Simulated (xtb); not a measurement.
C2H8N, doublet, geometry from GFN2-xTB of the parent state (a state made from the parent by changing its charge; the spin is typed, not shown lowest); GFN1-xTB (xtb).

The xtb input:
```
$ xtb mol.xyz --gfn 1 --chrg 0 --uhf 1 --json

# file mol.xyz
11

C     -0.02333821    -0.27178422     1.23058526
N      0.03459018     0.54534707     0.00080941
C     -0.01095720    -0.26891545    -1.23138777
H      0.81917921    -0.96023702     1.25829085
H      0.01259112     0.36354745     2.11314052
H     -0.94632669    -0.84824181     1.24954279
H      0.89993071     1.10048027     0.00580798
H      0.83180433    -0.95731169    -1.25222260
H      0.03383921     0.36847078    -2.11205406
H     -0.93370156    -0.84531649    -1.26097066
H     -0.75367517     1.20537707    -0.00238562
```

What the program printed (banner, timings and long lists left out):

```
   ID    Z sym.   atoms
    1    6 C      1, 3
    2    7 N      2
    3    1 H      4-11

           -------------------------------------------------
          |                Calculation Setup                |
           -------------------------------------------------

           -------------------------------------------------
          |                 G F N 1 - x T B                 |
           -------------------------------------------------

          ...................................................
          :                      SETUP                      :
          :.................................................:
          :  # basis functions                  28          :
          :  # atomic orbitals                  28          :
          :  # shells                           22          :
          :  # electrons                        21          :
          :  # halogen bonds                     0          :
          :  max. iterations                   250          :
          :  Hamiltonian                  GFN1-xTB          :
          :  restarted?                      false          :
          :  GBSA solvation                  false          :
          :  PC potential                    false          :
          :  electronic temp.          300.0000000     K    :
          :  accuracy                    1.0000000          :
          :  -> integral cutoff          0.2500000E+02      :
          :  -> integral neglect         0.1000000E-07      :
          :  -> SCF convergence          0.1000000E-05 Eh   :
          :  -> wf. convergence          0.2000000E-04 e    :
          :  Broyden damping             0.4000000          :
          :  net charge                          0          :
          :  unpaired electrons                  1          :
          ...................................................

 iter      E             dE          RMSdq      gap      omega  full diag
   1    -11.5814578 -0.115815E+02  0.651E+00    0.13       0.0  T
   2    -11.6345612 -0.531034E-01  0.429E+00    0.81       1.0  T
   3    -11.6354376 -0.876370E-03  0.233E+00    0.01       1.0  T
   4    -11.6607855 -0.253479E-01  0.118E+00    0.08       1.0  T
   5    -11.6489900  0.117955E-01  0.120E+00    0.38       1.0  T
   6    -11.6682419 -0.192520E-01  0.740E-01    0.00       1.0  T
   7    -11.6816024 -0.133605E-01  0.203E-01    0.06       1.0  T
   8    -11.6819800 -0.377530E-03  0.128E-01    0.04       1.0  T
   9    -11.6792107  0.276924E-02  0.340E-01    0.06       1.0  T
  10    -11.6817434 -0.253268E-02  0.123E-01    0.02       1.0  T
  11    -11.6818962 -0.152789E-03  0.935E-02    0.02       1.0  T
  12    -11.6821255 -0.229356E-03  0.365E-03    0.03       8.3  T
  13    -11.6821254  0.122587E-06  0.504E-03    0.03       6.0  T
  14    -11.6821256 -0.214420E-06  0.323E-03    0.03       9.3  T
  15    -11.6821259 -0.229214E-06  0.408E-04    0.03      73.9  T
  16    -11.6821259 -0.400982E-08  0.644E-05    0.03     468.3  T
  17    -11.6821259 -0.537472E-10  0.414E-05    0.03     727.8  T

   *** convergence criteria satisfied after 17 iterations ***

         :::::::::::::::::::::::::::::::::::::::::::::::::::::
         ::                     SUMMARY                     ::
         :::::::::::::::::::::::::::::::::::::::::::::::::::::
         :: total energy             -11.535279796402 Eh    ::
         :: gradient norm              0.020071812722 Eh/a0 ::
         :: HOMO-LUMO gap              0.030223240866 eV    ::
         ::.................................................::
         :: SCC energy               -11.682125872408 Eh    ::
         :: -> electrostatic           0.002647391548 Eh    ::
         :: repulsion energy           0.149434859776 Eh    ::
         :: dispersion energy         -0.002588783769 Eh    ::
         :: halogen bond corr.         0.000000000000 Eh    ::
         :: add. restraining           0.000000000000 Eh    ::
[...]
         2        2.0000           -0.6468372             -17.6013
         3        2.0000           -0.6352612             -17.2863
         4        2.0000           -0.6098209             -16.5941
         5        2.0000           -0.5749678             -15.6457
         6        2.0000           -0.5525133             -15.0347
         7        2.0000           -0.5115954             -13.9212
         8        2.0000           -0.5047823             -13.7358
         9        2.0000           -0.5007196             -13.6253
        10        2.0000           -0.4974783             -13.5371
        11        0.6394           -0.1268387              -3.4515 (HOMO)
        12        0.3552           -0.1257280              -3.4212 (LUMO)
        13        0.0054           -0.1213417              -3.3019
        14                         -0.0938136              -2.5528
        15                         -0.0608640              -1.6562
        16                         -0.0454760              -1.2375
        17                         -0.0441966              -1.2027
        18                         -0.0380799              -1.0362
        19                          0.0289397               0.7875
        20                          0.0420782               1.1450
        21                          0.1880266               5.1165
        22                          0.2656634               7.2291
       ...                                ...                  ...
        28                          0.4926043              13.4044
      -------------------------------------------------------------
                  HL-Gap            0.0011107 Eh            0.0302 eV
             Fermi-level           -0.2192265 Eh           -5.9655 eV

  Mulliken/CM5 charges         n(s)   n(p)   n(d)
     1C     0.05803 -0.04327   1.007  2.935  0.000
     2N    -0.09593 -0.62494   1.462  3.634  0.000
     3C     0.05803 -0.04327   1.007  2.935  0.000
     4H    -0.02749  0.03334   1.027  0.000  0.000
     5H    -0.02835  0.03159   1.028  0.000  0.000
     6H    -0.02749  0.03334   1.027  0.000  0.000
     7H     0.07325  0.25748   0.927  0.000  0.000
     8H    -0.02749  0.03334   1.027  0.000  0.000
     9H    -0.02835  0.03159   1.028  0.000  0.000
    10H    -0.02749  0.03334   1.027  0.000  0.000
    11H     0.07325  0.25748   0.927  0.000  0.000

Wiberg/Mayer (AO) data.
largest (>0.10) Wiberg bond orders for each atom

 ---------------------------------------------------------------------------
     #   Z sym  total        # sym  WBO       # sym  WBO       # sym  WBO
 ---------------------------------------------------------------------------
     1   6 C    3.893 --     4 H    0.978     6 H    0.978     5 H    0.977
                             2 N    0.920
     2   7 N    3.633 --     1 C    0.920     3 C    0.920    11 H    0.893
                             7 H    0.893
     3   6 C    3.893 --     8 H    0.978    10 H    0.978     9 H    0.977
                             2 N    0.920
     4   1 H    1.063 --     1 C    0.978
     5   1 H    1.039 --     1 C    0.977
     6   1 H    1.063 --     1 C    0.978
     7   1 H    1.091 --     2 N    0.893
     8   1 H    1.063 --     3 C    0.978
     9   1 H    1.039 --     3 C    0.977
    10   1 H    1.063 --     3 C    0.978
    11   1 H    1.091 --     2 N    0.893
 ---------------------------------------------------------------------------

Topologies differ in total number of bonds
Writing topology from bond orders to xtbtopo.mol

 dipole moment from electron density (au)
     X       Y       Z
   0.0369   0.5824   0.0009  total (Debye):    1.483

           -------------------------------------------------
          | TOTAL ENERGY              -11.535279796402 Eh   |
          | GRADIENT NORM               0.020071812722 Eh/α |
          | HOMO-LUMO GAP               0.030223240866 eV   |
           -------------------------------------------------

normal termination of xtb
```
